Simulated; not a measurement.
Input (PBE-QIDH/def2-TZVPD):

Input:
```yaml
crystal:
  periodic: [false, false, false]
  atoms:
    - {symbol: P, position_ang: [0.00032744, 0.00049281, 0.06308582]}
    - {symbol: H, position_ang: [-0.03026407, 1.34802484, -0.32583010]}
    - {symbol: H, position_ang: [1.18225281, -0.65296472, -0.31649250]}
    - {symbol: H, position_ang: [-1.15690038, -0.70245221, -0.30396469]}
basis:
  gaussian:
    orbitals: def2-TZVPD
hamiltonian:
  xc: {name: PBE-QIDH}
total_charge: 1
magnetization: {spin_polarized: true, initial_magnetization: 1}
correlation: {electrons: outside_noble_gas}
```

Output:

```
Functional definition: PBE-QIDH
integrals: 0.02 GiB planned
495 factors; integrals over basis functions are off by at most 7.5e-4 eV
mean field: 0.18 GiB planned
mean field evaluation 1: about -9320.0194 eV, gradient 8.4e0 eV
mean field evaluation 2: about -9320.0265 eV, gradient 8.4e0 eV
mean field evaluation 4: about -9320.5369 eV, gradient 8.1e-1 eV
mean field evaluation 8: about -9320.5473 eV, gradient 1.8e-2 eV
mean field evaluation 16: about -9320.5473 eV, gradient 2.6e-5 eV
mean field -9320.54728161 eV, -342.5237949054 hartree, gradient 3.8e-6 eV, S^2 0.755737; 0 other end points of the search recorded, 0 dependent functions left out
5 core orbitals not correlated
reference -9320.54729075 eV, -342.5237952413 hartree; 4, 3 occupied and 61, 62 virtual orbitals, 495 factors
second order -3.80644448 eV of doubles, -0.00000000 eV of singles
Total energy: -9321.81610558 eV, -342.5704233261 hartree
```
